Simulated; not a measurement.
C4H5N can be A, `C#C/N=C\C`, or B, `N#CC1CC1`.

Program: an electronic-structure code. Geometries: PBE0-D4/def2-TZVP. ΔE: electronic, gas phase. CCSD(T)/CBS is the MP2 limit (def2-TZVPP, def2-QZVPP) plus CCSD(T) − MP2 in def2-TZVPP, frozen cores. This one scheme is used for every species. DFT in def2-TZVPP. B3LYP here is the variant with VWN-RPA as its local correlation; programs differ in this.

A:

```xyz
10

C    -2.4544    0.2833    0.1927
C    -1.3827    0.5944   -0.2633
N    -0.2638    1.0311   -0.8351
C     0.8709    0.5061   -0.5870
C     1.1567   -0.6252    0.3299
H    -3.3988    0.0079    0.5956
H     1.7179    0.9469   -1.1144
H     0.2499   -0.9912    0.8110
H     1.6301   -1.4418   -0.2243
H     1.8742   -0.3115    1.0947
```

B:

```xyz
10

N    -1.204    2.322   -0.988
C    -0.486    1.523   -0.574
C     0.398    0.523   -0.060
C    -0.140   -0.498    0.912
C     0.199   -0.913   -0.475
H     1.416    0.863    0.087
H     0.520   -0.791    1.718
H    -1.185   -0.417    1.180
H    -0.614   -1.117   -1.160
H     1.095   -1.496   -0.640
```

(1) Which is lower in electronic energy at CCSD(T)/CBS, and by how much? (Estimate.)

(2) Give E(B) − E(A) in kcal/mol with LDA (SPW92), CCSD/def2-TZVPP, PBE-D4, B3LYP-D4, CCSD(T)/def2-TZVPP, MP2/def2-TZVPP, r2SCAN-D4. (Estimate.)

(3) Does the order hold for the free energy at 298.15 K (harmonic terms from PBE0-D4)? (Estimate.)

Largest T1 diagnostic: 0.014.

## Answers

(1) Computed: B, by 31.9 kcal/mol.

(2) The program gave: LDA (SPW92) -28.3, CCSD/def2-TZVPP -34.7, PBE-D4 -28.6, B3LYP-D4 -27.4, CCSD(T)/def2-TZVPP -33.5, MP2/def2-TZVPP -36.1, r2SCAN-D4 -30.2. None reverses the order clearly.

(3) The program gave: Yes: G(B) − G(A) = -29.1 kcal/mol.

From PBE to PBE0 (25 % exact exchange), in def2-TZVPP and without D4, E(B) − E(A) moves by −3.7 kcal/mol. Leaving LDA and LC-ωPBE aside and taking each functional with its dispersion term where it has one, the values, not all of them listed here, spread over 11.7 kcal/mol, from PBE-QIDH to BLYP-D4.

Wall times of runs on species here (10 atoms): BLYP-D4/def2-TZVPP single point (2 runs), 1.1 to 2.3 s each on 2 to 4 threads; LC-wPBE/def2-TZVPP single point (2 runs), 1.4 to 2.8 s each on 2 to 4 threads; r2SCAN-D4/def2-TZVPP single point (2 runs), 2.8 to 5 s each on 2 to 4 threads; PBE0-D4/def2-TZVP relaxation (2 runs), 11 to 30 s each on 2 to 4 threads; CCSD(T)/def2-QZVPP single point, 29 s on one NVIDIA H100 GPU, with 2 threads; PBE0-D4/def2-TZVP vibrational analysis (2 runs), 76 s to 2.6 min each on 2 to 4 threads. They ran on AMD EPYC 7R13 or Arm Neoverse V2. The hosts and some GPUs were shared with other jobs. The program was a development build.
